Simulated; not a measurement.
A run for the program: R-r2SCAN/def2-TZVPPD on CH2O2 (SMILES O=CO). Files ending in .json are basis or fitting sets from the Basis Set Exchange.

Input:
```yaml
crystal:
  periodic: [false, false, false]
  atoms:
    - {symbol: O, position_ang: [-0.20787262, -1.39422841, 2.45420746]}
    - {symbol: C, position_ang: [-0.22292026, -0.46165041, 3.21363219]}
    - {symbol: O, position_ang: [-0.10716088, 0.82343653, 2.87770469]}
    - {symbol: H, position_ang: [-0.33682177, -0.55660154, 4.30164396]}
    - {symbol: H, position_ang: [-0.00523154, 0.89421611, 1.90146979]}
basis:
  gaussian:
    orbitals: def2-TZVPPD.json
hamiltonian:
  xc: {name: r2SCAN}
scf: {lower_state_search: off}
```

It printed:

```
WARN dft: RAYON_NUM_THREADS=1 ignored (pool sized by the plan → 1); use --threads N
Functional definition: r2SCAN
these checks for a lower state are left out or cut short: stability, starts, cluster_reference, orbital_swaps, neighbouring_geometries, increment
integrals: 0.04 GiB planned
660 factors; their error is unknown
mean field: 0.46 GiB planned
mean field evaluation 1: about -5158.1790 eV, gradient 5.8e1 eV
mean field evaluation 2: about -5145.9383 eV, gradient 9.9e1 eV
mean field evaluation 4: about -5163.3702 eV, gradient 7.6e0 eV
mean field evaluation 8: about -5163.4489 eV, gradient 4.5e-1 eV
mean field evaluation 16: about -5163.4491 eV, gradient 4.6e-6 eV
mean field -5163.44906953 eV, -189.7532533936 hartree, gradient 6.7e-6 eV, S^2 0.000000; 0 other end points of the search recorded, 0 dependent functions left out
reference -5163.44908693 eV, -189.7532540332 hartree; 12, 12 occupied and 139, 139 virtual orbitals, 660 factors
Total energy: -5163.44908693 eV, -189.7532540332 hartree
Checks for a lower state left out: stability, starts, cluster_reference, orbital_swaps, neighbouring_geometries, increment
```

The run converged.

Cost: roughly 0.9 core-seconds.
